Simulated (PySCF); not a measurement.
Species: β–propiolactone, C₃H₄O₂.
SMILES: `O=C1OCC1`

The closed-shell ground state was solved at several levels (PySCF, density fitting, gas phase, non-relativistic). Geometry: PBE0-D3(BJ)/def2-TZVP; no solvent, vibrations or thermal averaging.

```json
{"level": "CAM-B3LYP/aug-cc-pVTZ", "basis functions": "322", "total energy (Eh)": "-267.1481", "HOMO (eV)": "-9.74", "LUMO (eV)": "0.06", "gap (eV)": "9.80", "dipole (D)": "4.39"}
{"level": "wB97X-D/aug-cc-pVTZ", "basis functions": "322", "total energy (Eh)": "-267.1701", "HOMO (eV)": "-10.14", "LUMO (eV)": "0.69", "gap (eV)": "10.83", "dipole (D)": "4.31"}
{"level": "PBE0/pcSseg-2", "basis functions": "236", "total energy (Eh)": "-266.9675", "HOMO (eV)": "-8.26", "LUMO (eV)": "0.08", "gap (eV)": "8.34", "dipole (D)": "4.31"}
```

**Question.** What might PBE0/aug-cc-pVTZ (322 basis functions) give for the same quantities?

**Answer.** Total energy -266.9622 Eh, HOMO -8.26 eV, LUMO -0.26 eV, gap 8.00 eV, dipole 4.26 D.

**Question.** Over all these levels, which gives the widest orbital gap and which the narrowest?

**Answer.** wB97X-D/aug-cc-pVTZ (range-separated hybrid) has the widest, 10.83 eV, and PBE0/aug-cc-pVTZ (global hybrid, 25 % exact exchange) the narrowest, 8.00 eV. The two share the basis. From the narrowest to the widest the HOMO moves by -1.88 eV and the LUMO by +0.95 eV.

**Question.** How far do the dipole and the HOMO energy spread over the levels?

**Answer.** The dipole runs from 4.26 to 4.39 D (mean 4.32 D) and the HOMO from -10.14 to -8.26 eV.

The pairwise dispersion term of wB97X-D wasn't added to the energies; at a given geometry it leaves orbitals and properties as they are.

Wall time of the runs with 9 atoms in the input: PBE0/pcSseg-2 NMR shielding, 33 s; TDDFT CAM-B3LYP/aug-cc-pVTZ, 52 s; TDDFT PBE0/aug-cc-pVTZ, 53 s; TDDFT wB97X-D/aug-cc-pVTZ, 2.3 min. They ran on one thread of Intel Xeon Platinum 8259CL. The times give a sense of scale, and aren't a controlled comparison. The hosts were shared, so the times are rough.
